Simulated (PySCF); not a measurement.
CH₃Cl, triplet, at the geometry of the source list (a higher spin typed on purpose: for a closed-shell molecule this is an excited state). Base run: HF/def2-SVP (PySCF).

Here is a job for PySCF.
```python
from pyscf import gto, scf

mol = gto.M(
    atom='''
C    -0.14950000   -0.00800000   -0.00390000
Cl    1.62070000    0.08660000    0.04210000
H    -0.43590000   -0.64780000   -0.83250000
H    -0.49370000   -0.42530000    0.93700000
H    -0.54150000    0.99450000   -0.14280000
''',
    basis='def2-svp',
    spin=2,
    verbose=3,
)

mf = scf.UHF(mol)
mf.kernel()
mf.analyze()
```

Variants of this job, named by their change:

```
change                                                                                                                  ΔE vs base (mEh)  fitting functions  dipole (D)
----------------------------------------------------------------------------------------------------------------------  ----------------  -----------------  ----------
base                                                                                                                               0.000                  -        0.85
auxbasis = def2-universal-jkfit                                                                                                    0.061                257        0.85
auxbasis = cc-pvdz-jkfit                                                                                                           0.089                251        0.85
exchange = seminumerical (SGX) (with mf = sgx.sgx_fit(mf, auxbasis='def2-universal-jfit'); with mf.with_df.dfj = True)            -0.191                133        0.85
auxbasis = def2-universal-jfit                                                                                                    2068.9                133        0.83
auxbasis = default (with mf = mf.density_fit())                                                                                    0.061                257        0.85
auxbasis = even-tempered beta=2.0                                                                                                  0.037                357        0.85
auxbasis = cc-pvtz-jkfit                                                                                                           0.014                290        0.85
auxbasis = even-tempered beta=3.0                                                                                                 -0.329                245        0.85
auxbasis = cc-pvtz-ri                                                                                                              3.311                293        0.85
```

A fitting set is made for a task (jfit for Coulomb, jkfit for Coulomb and exchange, ri for correlation) and for a family of orbital bases.

Open shells are given as the SCF converged; they aren't shown to be the lowest states, and a large step between rows can be another state.
